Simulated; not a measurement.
Job for the program: R-CCSD(T)/aug-cc-pVDZ on CH3F (SMILES CF) with ghost functions, monomers drawn apart or pushed together.

Input:
```yaml
crystal:
  periodic: [false, false, false]
  atoms:
    - {symbol: C, position_ang: [0.42889467, -0.74449977, 6.04333888]}
    - {symbol: F, position_ang: [1.40580777, -0.65949437, 5.05130723]}
    - {symbol: H, position_ang: [-0.55011977, -0.67675970, 5.57016972]}
    - {symbol: H, position_ang: [0.53960632, -1.69976353, 6.55678549]}
    - {symbol: H, position_ang: [0.57283390, 0.07993838, 6.74197379]}
basis:
  gaussian:
    orbitals: aug-cc-pVDZ
    ghost_atoms:
      - {symbol: O, position_ang: [1.13825038, -0.00233476, -0.24024359]}
      - {symbol: C, position_ang: [0.08025441, -0.03368116, 0.23001031]}
      - {symbol: O, position_ang: [-0.99127131, -0.06134121, 0.67618702]}
magnetization: {spin_polarized: false}
correlation: {method: ccsd_t, electrons: outside_noble_gas}
scf: {lower_state_search: off}
```

Output:

```
WARN dft: RAYON_NUM_THREADS=1 ignored (pool sized by the plan → 1); use --threads N
Functional definition: HF
these checks for a lower state are left out or cut short: stability, starts, cluster_reference, orbital_swaps, neighbouring_geometries, increment
integrals: 0.29 GiB planned
1087 factors; integrals over basis functions are off by at most 8.9e-4 eV
mean field: 0.26 GiB planned
mean field evaluation 1: about -3783.0084 eV, gradient 2.0e1 eV
mean field evaluation 2: about -3783.0088 eV, gradient 2.0e1 eV
mean field evaluation 4: about -3783.9297 eV, gradient 2.4e0 eV
mean field evaluation 8: about -3783.9435 eV, gradient 9.2e-2 eV
mean field -3783.94353048 eV, -139.0573598962 hartree, gradient 1.5e-6 eV, S^2 0.000000; 0 other end points of the search recorded, 0 dependent functions left out
2 core orbitals not correlated
reference -3783.94353048 eV, -139.0573598962 hartree; 7, 7 occupied and 133, 133 virtual orbitals, 1087 factors
second order -9.78552695 eV of doubles, -0.00000000 eV of singles
coupled cluster: 1.05 GiB planned
cycle   1  -10.04615711 eV  change   -2.6e-1 eV  update   7.0e-2
cycle   2  -10.28141188 eV  change   -2.4e-1 eV  update   2.0e-2
cycle   3  -10.34496577 eV  change   -6.4e-2 eV  update   9.5e-3
cycle   4  -10.34270639 eV  change    2.3e-3 eV  update   1.6e-3
cycle   5  -10.34219397 eV  change    5.1e-4 eV  update   5.9e-4
cycle   6  -10.34246175 eV  change   -2.7e-4 eV  update   1.6e-4
cycle   7  -10.34246847 eV  change   -6.7e-6 eV  update   4.9e-5
cycle   8  -10.34245036 eV  change    1.8e-5 eV  update   1.6e-5
cycle   9  -10.34245224 eV  change   -1.9e-6 eV  update   4.9e-6
perturbative correction -0.25268168 eV, -0.0092858805 hartree
Total energy: -3794.53866440 eV, -139.4467238860 hartree
Checks for a lower state left out: stability, starts, cluster_reference, orbital_swaps, neighbouring_geometries, increment
```

The run converged.

Cost: about 9 core-seconds (a rough figure).
